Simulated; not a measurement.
## Volume per atom (Å³) in related cells

A. GaAs (zinc blende, F-43m)
B. AlAs (zinc blende, F-43m)

Plane-wave PAW calculations with the program, its PAW set soft_1. Each column's cells are at rest at that level; cells on a host keep its relaxed lattice. Cells are local rest points, mostly with their start's symmetry.

| system | PBE |
|---|---|
| A | 23.72 |
| B | 23.48 |

With PBE the value of A exceeds that of B by 0.24 Å³.
